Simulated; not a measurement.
Rock-salt VC was calculated with PBE-D3(BJ) (PAW).

Input file:

Input:
```yaml
crystal:
  lattice:
    - [0.0, 2.0164147396, 2.0164147396]
    - [2.0164147396, 0.0, 2.0164147396]
    - [2.0164147396, 2.0164147396, 0.0]
  atoms:
    - { symbol: V, position: [0.0, 0.0, 0.0] }
    - { symbol: C, position: [0.5, 0.5, 0.5] }
basis:
  ecutwfc: 520
  ecutrho_ratio: 4
  xc_grid: 2
kpoints:
  mp_grid: { grid: [22, 22, 22] }
hamiltonian:
  xc: pbe
  dispersion: d3bj
  pseudopotentials: { kind: paw }
scf:
  occupations: { method: fermi_dirac, width: 0.05 }
  convergence: { dr2_threshold: 0.0000000002 }
output:
  forces: true
  stress: true
  eigenvalues: true
```

**Question.** How many irreducible k-points, plane waves at Γ does the program set up, and what pressure does the run end with?

**Answer.** 328 irreducible k-points, 459 plane waves at Γ; P = 22.81 GPa, so the cell is compressed on average and its volume would grow at this level.

Excerpt of the program's output:

```
Crystal: 2 atoms, lattice volume = 16.397 Å³
Basis set: ecut = 520 eV, 459 PW (Γ), exchange–correlation on 48×48×48 points (8 copies of the dense FFT grid, shifted against one another)
Bands: 13, of which v1, the nominal top of the filled ones, is band 9 counted from 1 (8 counted from 0)
Symmetry: 48 space group operations
Space group: Fm-3m (ITA 225), of the structure as read, at distance tolerance 2.5e-5 Å
k-points: 328 of 10648
Functional: x = pbe(κ = 0.804, μ = 0.2195149727645171), c = pbe(β = 0.06672455060314922)
SCF iter   1: F=—  HF=-3165.086310 eV  |F-HF|=—  |Δ(HF+E_count)|=         —  Δρ=4.06e-3  dr2=1.58e-3
SCF iter   2: F=—  HF=-3165.086274 eV  |F-HF|=—  |Δ(HF+E_count)|=   3.54e-5  Δρ=2.81e-3  dr2=1.03e-3
  ...
SCF iter   6: F=—  HF=-3165.086235 eV  |F-HF|=—  |Δ(HF+E_count)|=   3.37e-9  Δρ=1.52e-6  dr2=3.28e-10
SCF iter   7: F=-3165.086235 eV  HF=-3165.086235 eV  |F-HF|=9.09e-13  |Δ(HF+E_count)|=  2.82e-11  Δρ=9.64e-8  dr2=6.18e-13
SCF 1 converged in 7 iterations: F = -3165.086235 eV  dr2 = 6.18e-13
SCF converged after 7 iterations
Free energy (F): -3165.086235 eV
Internal energy: -3165.078598 eV  (E = F + TS)
E sigma→0 (E₀):  -3165.082416 eV
Fermi energy:    19.309634 eV
--- Forces (eV/Å), atoms counted from 1 ---
  atom   1  V     -0.00000000     0.00000000     0.00000000
  atom   2  C      0.00000000    -0.00000000     0.00000000
--- Stress (GPa, compression-positive) ---
       22.806595      -0.000000       0.000000
       -0.000000      22.806595       0.000000
        0.000000      -0.000000      22.806595
  P = ⅓ Tr σ = 22.8066 GPa (228.066 kbar)
```

The cell is one volume of an energy–volume scan, off the minimum.
